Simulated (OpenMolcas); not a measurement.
# CCSD(T)/6-311++G(3df,3pd) (Cholesky decomposition) run of NClO (nitrosyl chloride)

Aim: the energy change on altering one bond length of NClO (nitrosyl chloride) at CCSD(T)/6-311++G(3df,3pd) (Cholesky decomposition), from 2 runs. 

The results are computed with OpenMolcas 26.06.

## 1. The molecule

The species is NClO (3 atoms), meant as a singlet with charge 0. SMILES: `O=NCl`. The coordinates come from a PBE0-D4/def2-TZVP relaxation.

Bond lengths: O1–N2 1.127 Å, N2–Cl3 1.944 Å. Angles: O1–N2–Cl3 113.9°.

## 2. The energy at CCSD(T)/6-311++G(3df,3pd) (Cholesky decomposition)

Contents of job.input:

```
&gateway
  baslib=$CurrDir
  coord
  3
  angstrom
  O        1.000080      -0.338330       0.513880
  N        0.052050      -0.599550      -0.035840
  Cl      -1.052130       0.937900      -0.478040
  basis=6-311ppG3df3pd
  group=NoSym

&seward
  high

&scf
  prorbitals=1 1

&chcc
  frozen=7

&cht3
  frozen=7
```

The basis set 6-311++G(3df,3pd) is read from a file made from the Basis Set Exchange's data (not shown).

Command:

```
export MOLCAS_MEM=1860
pymolcas job.input > job.log
```

The log of the run:

```text
--- Start Module: gateway ---
[...]
--- Stop Module: gateway /rc=_RC_ALL_IS_WELL_ ---
[...]
      Basis functions          125
[...]
       Convergence after  13 Iterations
[...]
::    Total SCF energy                               -588.7604043248
[...]
      Total spin, S                                     0.0000000000
[...]
      Total electronic charge=   32.000000
      Total            charge=   -0.000000
[...]
      Dipole Moment (debye):
      Origin of the operator (angstrom)=   -0.3089    0.2923   -0.1385
                   X=  1.2259E+00               Y= -1.3474E+00               Z=  5.2962E-01           Total=  1.8970E+00
      Quadrupole Moment (debye*angstrom):
[...]
--- Start Module: chcc ---
[...]
--- Stop Module: chcc /rc=_RC_ALL_IS_WELL_ ---
[...]
--- Start Module: cht3 ---
[...]
--- Stop Module: cht3 /rc=_RC_ALL_IS_WELL_ ---
[...]
```

Wall time 11 min (1 thread of Arm Neoverse V1, shared host); peak memory 0.34 GiB.

## 3. The distorted shape

Contents of job.inp:

```
&GATEWAY
  BASLIB=$CurrDir
  COORD
  3
  angstrom
  O        0.889688      -0.184621       0.469670
  N       -0.058342      -0.445841      -0.080050
  Cl      -1.052130       0.937900      -0.478040
  BASIS=6-311ppG3df3pd
  GROUP=NoSym

&SEWARD
  HIGH

&SCF
  PRORBITALS=1 1

&CHCC
  FROZEN=7

&CHT3
  FROZEN=7
```

The basis set 6-311++G(3df,3pd) is read from a file made from the Basis Set Exchange's data (not shown).

Command:

```
export MOLCAS_MEM=1860
pymolcas job.inp > job.log
```

The log of the run:

```text
--- Start Module: gateway ---
[...]
--- Stop Module: gateway /rc=_RC_ALL_IS_WELL_ ---
[...]
      Basis functions          125
[...]
       Convergence after  13 Iterations
[...]
::    Total SCF energy                               -588.7595380478
[...]
      Total spin, S                                     0.0000000000
[...]
      Total electronic charge=   32.000000
      Total            charge=   -0.000000
[...]
      Dipole Moment (debye):
      Origin of the operator (angstrom)=   -0.3598    0.3633   -0.1589
                   X=  1.6655E-01               Y= -2.9050E-01               Z=  6.0395E-02           Total=  3.4026E-01
      Quadrupole Moment (debye*angstrom):
[...]
--- Start Module: chcc ---
[...]
--- Stop Module: chcc /rc=_RC_ALL_IS_WELL_ ---
[...]
--- Start Module: cht3 ---
[...]
--- Stop Module: cht3 /rc=_RC_ALL_IS_WELL_ ---
[...]
```

Run time: 7.7 min. Hardware: 1 thread of Arm Neoverse V1, shared host; peak memory 0.34 GiB.

## 4. What came out

Level: CCSD(T)/6-311++G(3df,3pd) (Cholesky decomposition), 7 core orbitals frozen.

| quantity | value |
| --- | --- |
| first shape: total energy | -589.43575 Eh |
| first shape: dipole moment (mean-field density) | 1.90 D |
| first shape: HOMO energy (Hartree–Fock orbitals) | -11.73 eV |
| first shape: LUMO energy (Hartree–Fock orbitals) | 1.05 eV |
| first shape: HOMO–LUMO gap (Hartree–Fock orbitals) | 12.78 eV |
| first shape: correlation energy (7 core orbitals frozen) | -675.3 mEh |
| first shape: (T) correction | -36.00 mEh |
| distorted shape: total energy | -589.42572 Eh |
| distorted shape: dipole moment (mean-field density) | 0.34 D |
| distorted shape: HOMO energy (Hartree–Fock orbitals) | -11.93 eV |
| distorted shape: LUMO energy (Hartree–Fock orbitals) | 1.63 eV |
| distorted shape: HOMO–LUMO gap (Hartree–Fock orbitals) | 13.55 eV |
| distorted shape: correlation energy (7 core orbitals frozen) | -666.2 mEh |
| distorted shape: (T) correction | -33.02 mEh |
| energy change with the N2–Cl3 bond shortened from 1.944 to 1.749 Å | 0.273 eV |

With the N2–Cl3 bond shortened from 1.944 to 1.749 Å the energy rises by 0.27 eV (26.3 kJ/mol). The first shape isn't relaxed at this level, so the change isn't measured from a minimum. The triples (first shape) make up 5.3 % of the correlation energy. The triples (distorted shape) make up 5.0 % of the correlation energy.
